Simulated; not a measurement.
Input file:

```yaml
crystal:
  periodic: [false, false, false]
  atoms:
    - {symbol: Al, position_ang: [0.000000, 0.000000, 2.058500]}
    - {symbol: Ga, position_ang: [0.000000, 0.000000, -0.249900]}
    - {symbol: H, position_ang: [0.000000, 0.000000, -1.808600]}
basis:
  gaussian: {orbitals: cc-pVDZ}
magnetization: {spin_polarized: false, initial_magnetization: 1}
correlation: {method: sc_nevpt2, electrons: outside_noble_gas, active_space: {window: {electrons: 7, orbitals: 9}, shells: [{species: Al, l: s, shell: 3}, {species: Al, l: p, shell: 3}, {species: Ga, l: s, shell: 4}, {species: Ga, l: p, shell: 4}, {species: H, l: s, shell: 1}]}}
```

```sh
$ dft run in.yaml --threads 1 --pin off --events-out ev --progress --plain --max-ram 2393MiB
```

Output:

```
944 factors; integrals over basis functions are off by at most 2.3e-7 eV
mean field evaluation 1: about -58929.5216 eV, gradient 7.5e0 eV
mean field evaluation 2: about -58929.5253 eV, gradient 7.5e0 eV
mean field evaluation 4: about -58930.0641 eV, gradient 8.9e-1 eV
mean field evaluation 8: about -58930.0817 eV, gradient 1.2e-3 eV
mean field evaluation 16: about -58930.0817 eV, gradient 1.1e-6 eV
mean field evaluation 32: about -58929.1048 eV, gradient 4.1e0 eV
mean field -58930.08165509 eV, -2165.6405565804 hartree, gradient 1.3e-6 eV, S^2 0.750000; 7 other end points of the search recorded, 0 dependent functions left out
reference -58930.08165509 eV, -2165.6405565804 hartree; 23, 22 occupied and 27, 28 virtual orbitals, 944 factors
state -58931.86185508 eV, -2165.7059777236 hartree
state -58931.86185508 eV, -2165.7059777236 hartree; corrected -58933.10345955 eV, -2165.7516058464 hartree
Total energy: -58933.10345955 eV, -2165.7516058464 hartree
Checks for a lower state left out: starts, orbital_swaps
```

Natural occupations: 1.9768 1.9546 1.8687 0.9993 0.0770 0.0434 0.0373 0.0305 0.0123.

Ran on 1 thread of Arm Neoverse V1, shared host: 7 s wall, 0.16 GiB peak host memory.
